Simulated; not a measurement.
## Ge–C–PH⁺, doublet: the ladder up to RCCSDT(Q)

Geometry: that of the Ge–C–PH, singlet, kept fixed.

```xyz
4

Ge    0.0000   -0.3113    2.2561
C    -0.0002   -0.2188    0.4772
P     0.0000   -0.4218   -1.1479
H     0.0001    0.9518   -1.5853
```

Basis cc-pVDZ. Only valence electrons are correlated (noble-gas cores and the filled d shells of p-block atoms frozen), which leaves 13 electrons in 44 orbitals. Prefix R: restricted or restricted open-shell reference; prefix U: unrestricted. No spin–orbit coupling is included, and no scalar relativity.

Full CI isn't at hand for all of this; RCCSDT(Q) serves as the reference, and is uncertain by about the last step of the cluster series. The frozen core follows each run's orbitals, which can shift R against U totals by a few meV for light atoms and by up to 0.1 eV past Ca.

- UHF ⟨S²⟩: 1.025
- T1 diagnostic (RCCSD): 0.0423
- largest doubles amplitude (RCCSD): 0.079

```csv
level,E − E(RCCSDT(Q)) (kcal/mol),share of correlation (%),wall time
RHF,209.59,0.00,–
RMP2,37.14,82.28,–
RCCSD,11.90,94.32,–
RCCSD(T),2.10,99.00,11 s
BCCD(T),1.89,99.10,12 s
RCCSDT,0.97,99.54,–
```

The correlation energy at RCCSDT(Q), counted from RHF, is -9.089 eV. That run took 25 s on 2 threads of AMD EPYC 7R13 with a shared H100 80 GB, shared host.

Run but not shown, since their state, orbitals or frozen core can't be matched to the reference's or they repeat it: UHF, UMP2, UCCSD, UCCSD(T), UCCSDT, UCCSDT(Q).

Times hold each run's SCF and search for its determinant on a shared host, so for small cases they say little of a method's own cost; they ran on 1 thread of AMD EPYC 7R13.
